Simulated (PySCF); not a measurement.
# AlH5O (Al(H2O)H3): levels of theory compared

Aim: a comparison of 6 runs (B2PLYP/STO-3G, PBE/STO-3G, SVWN5/STO-3G, UPBE0/STO-3G, wB97X-V/STO-3G, UMP2/STO-3G) of AlH5O (Al(H2O)H3). 

The calculation is run with PySCF 2.14.0.

1 further run of the same task is left out (set aside as unsound or not needed).

### Step 1. The system as given

AlH5O: 7 atoms, total charge 0, spin state singlet. SMILES: `[H][Al]([H])([H])<-[OH2]`. The Al1–O2 distance was set to 2.269 Å, away from the relaxed value.

Bond lengths: O2–H3 0.965 Å, O2–H4 0.964 Å, Al1–H5 1.572 Å, Al1–H6 1.570 Å, Al1–H7 1.574 Å. Angles: H3–O2–H4 111.4°, H5–Al1–H6 117.6°, H5–Al1–H7 120.1°, H6–Al1–H7 117.8°.

### Step 2. A single-point energy at B2PLYP/STO-3G (run 1)

The input, job.py:

```python
from pyscf import gto, dft, mp

system = gto.Mole()
system.atom = [
    ('Al', (0.050792, -0.083594, -1.255408)),
    ('O', (-0.024940, 0.038110, 1.009060)),
    ('H', (-0.734700, -0.319470, 1.555830)),
    ('H', (0.587960, 0.568180, 1.531290)),
    ('H', (1.619822, -0.060394, -1.355798)),
    ('H', (-0.723118, 1.225496, -1.646938)),
    ('H', (-0.725328, -1.449464, -1.347668)),
]
system.basis = 'sto-3g'
system.max_memory = 1860
system.spin = 0
system.verbose = 3
system.charge = 0
system.build()

mf = dft.RKS(system)
mf.xc = '0.53*HF + 0.47*B88, 0.73*LYP'
mf.grids.level = 5
mf.conv_tol = 1e-10
mf.kernel()
if not mf.converged:
    mf = mf.newton().run(mf.mo_coeff, mf.mo_occ)

pt = mp.MP2(mf, frozen=6).run()
e_final = mf.e_tot + 0.27 * pt.e_corr
print('PT2 part  %.8f' % (0.27 * pt.e_corr))
print('E = %.10f Eh' % e_final)
```

Command:

```sh
$ OMP_NUM_THREADS=1 python job.py
```

What it wrote:

```text
converged SCF energy = -316.348770966578
E(RMP2) = -316.442352749532  E_corr = -0.093581782953939
E(SCS-RMP2) = -316.456139567089  E_corr = -0.107368600511165
PT2 part  -0.02526708
E = -316.3740380480 Eh
```

It took 2.4 s on 1 thread of Arm Neoverse V2, shared host; peak memory 0.2 GiB.

### Step 3. A single-point energy at PBE/STO-3G (run 2)

The input, run.py:

```python
from pyscf import gto, dft

molecule = gto.M(
    atom='''
Al     0.050792    -0.083594    -1.255408
O     -0.024940     0.038110     1.009060
H     -0.734700    -0.319470     1.555830
H      0.587960     0.568180     1.531290
H      1.619822    -0.060394    -1.355798
H     -0.723118     1.225496    -1.646938
H     -0.725328    -1.449464    -1.347668
''',
    max_memory=1860,
    charge=0,
    verbose=3,
    basis='sto-3g',
)

ks = dft.RKS(molecule)
ks.xc = 'pbe'
ks.grids.level = 5
ks.conv_tol = 1e-10
ks.kernel()
if not ks.converged:
    ks = ks.newton().run(ks.mo_coeff, ks.mo_occ)

etot = ks.e_tot
print('E = %.10f Eh' % etot)
```

Command:

```sh
$ OMP_NUM_THREADS=1 python run.py
```

What it wrote:

```text
converged SCF energy = -316.374085063615
E = -316.3740850636 Eh
```

It took 2.5 s on 1 thread of Arm Neoverse V2, shared host; peak memory 0.2 GiB.

Run 3 isn't shown in full; the table further down has it.

### Step 4. A single-point energy at UPBE0/STO-3G (run 4)

The input, input.py:

```python
from pyscf import gto, dft

mol = gto.M(
    atom='''
Al       0.050792      -0.083594      -1.255408
O       -0.024940       0.038110       1.009060
H       -0.734700      -0.319470       1.555830
H        0.587960       0.568180       1.531290
H        1.619822      -0.060394      -1.355798
H       -0.723118       1.225496      -1.646938
H       -0.725328      -1.449464      -1.347668
''',
    basis='sto-3g',
    verbose=3,
    max_memory=1860,
)

calc0 = dft.UKS(mol, xc='pbe0')
calc0.grids.level = 5
calc0.conv_tol = 1e-10
calc0.kernel()
if not calc0.converged:
    calc0 = calc0.newton().run(calc0.mo_coeff, calc0.mo_occ)
for _ in range(3):
    mo, _, stable, _ = calc0.stability(return_status=True)
    if stable:
        break
    calc0.kernel(calc0.make_rdm1(mo, calc0.mo_occ))

e_tot = calc0.e_tot
print('Final energy', e_tot)
```

Command:

```sh
$ OMP_NUM_THREADS=1 python input.py
```

What it wrote:

```text
converged SCF energy = -316.43239589461  <S^2> = -3.5527137e-15  2S+1 = 1
<class 'pyscf.dft.uks.UKS'> wavefunction is stable in the internal stability analysis
Final energy -316.4323958946099
```

Wall time 13 s (1 thread of Arm Neoverse V2, shared host); peak memory 0.41 GiB.

Run 5 isn't shown in full; the table further down has it.

### Step 5. A single-point energy at UMP2/STO-3G (run 6)

The input, input.py:

```python
from pyscf import gto, scf, mp

system = gto.Mole()
system.atom = [
    ('Al', (0.050792, -0.083594, -1.255408)),
    ('O', (-0.024940, 0.038110, 1.009060)),
    ('H', (-0.734700, -0.319470, 1.555830)),
    ('H', (0.587960, 0.568180, 1.531290)),
    ('H', (1.619822, -0.060394, -1.355798)),
    ('H', (-0.723118, 1.225496, -1.646938)),
    ('H', (-0.725328, -1.449464, -1.347668)),
]
system.max_memory = 1860
system.charge = 0
system.basis = 'sto-3g'
system.verbose = 3
system.build()

myscf = scf.UHF(system)
myscf.conv_tol = 1e-10
myscf.kernel()
if not myscf.converged:
    myscf = myscf.newton().run(myscf.mo_coeff, myscf.mo_occ)
for _ in range(3):
    mo, _, stable, _ = myscf.stability(return_status=True)
    if stable:
        break
    myscf.kernel(myscf.make_rdm1(mo, myscf.mo_occ))

pt = mp.MP2(myscf, frozen=6).run()
e_final = pt.e_tot
print(f'total energy: {e_final:.8f} hartree')
```

Command:

```sh
$ OMP_NUM_THREADS=1 python input.py
```

What it wrote:

```text
converged SCF energy = -315.718698323151  <S^2> = 6.0307315e-12  2S+1 = 1
<class 'pyscf.scf.uhf.UHF'> wavefunction is stable in the internal stability analysis
E(UMP2) = -315.791454526044  E_corr = -0.0727562028931211
E(SCS-UMP2) = -315.802336695692  E_corr = -0.0836383725407231
total energy: -315.79145453 hartree
```

Wall time 0.64 s (1 thread of Arm Neoverse V2, shared host); peak memory 0.12 GiB.

### Step 6. The series

| run | level | frozen core orbitals | follow instability | energy (Eh) | dipole moment (D) of the reference | HOMO energy (eV) | LUMO energy (eV) | wall time |
| --- | --- | --- | --- | --- | --- | --- | --- | --- |
| 1 | B2PLYP/STO-3G | 6 | – | -316.374038 | 4.32 | -6.01 | 7.70 | 2.4 s |
| 2 | PBE/STO-3G | – | – | -316.374085 | 4.46 | -3.17 | 4.59 | 2.5 s |
| 3 | SVWN5/STO-3G | – | – | -314.918050 | 4.56 | -2.94 | 4.63 | 1.8 s |
| 4 | UPBE0/STO-3G | – | yes | -316.432396 | 4.39 | -4.64 | 5.95 | 13 s |
| 5 | wB97X-V/STO-3G | – | – | -316.566704 | 4.37 | -7.17 | 8.45 | 19 s |
| 6 | UMP2/STO-3G | 6 | yes | -315.791455 | 4.22 | -8.16 | 10.81 | 0.64 s |

### Step 7. Results

```
                                          quantity          value
                               run 6: total energy  -315.79145 Eh
       run 6: dipole moment (Hartree–Fock density)         4.22 D
        run 6: HOMO energy (Hartree–Fock orbitals)       -8.16 eV
        run 6: LUMO energy (Hartree–Fock orbitals)       10.81 eV
      run 6: HOMO–LUMO gap (Hartree–Fock orbitals)       18.98 eV
run 6: correlation energy (6 core orbitals frozen)      -72.8 mEh
```

**Reading.** Over runs 1, 2, 3, 4, 5 the dipole moment (its size) runs from 4.32 D (B2PLYP/STO-3G) to 4.56 D (SVWN5/STO-3G). A double hybrid's value is that of its SCF part. Over runs 1, 2, 3, 4, 5 the HOMO–LUMO gap runs from 7.58 eV (SVWN5/STO-3G) to 15.62 eV (wB97X-V/STO-3G). Totals of different functionals can't be ranked against each other. In runs 1, 2, 3, 4, 5, 6 the basis is minimal, so the values are rough. All runs together took 39 s, the longest 19 s.
